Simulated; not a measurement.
System: zinc-blende AlP. Method: r²SCAN (PAW).

A relaxed, unreconstructed slab of the (110) face has 16 atoms, two equal faces of 21.224 Å² each and an energy of -10405.7822 eV. A bulk cell of 4 atoms with the same orientation and in-plane k mesh has -2602.1328 eV. Energies are extrapolated to zero smearing.

Run with plane-wave cutoff 500 eV, 6×8×1 k mesh (along the axes of the cell as run), gaussian smearing 0.02 eV, scalar-relativistic PAW data made under PBE.

Worked out: γ = (E_slab − N E_bulk per atom)/2A = [-10405.7822 − 16 × (-2602.1328/4)]/(2 × 21.224) = 0.0648 eV/Å². With 16.022 J/m² per eV/Å² this is 1.04 J/m², or 1.37 eV per surface cell and face.
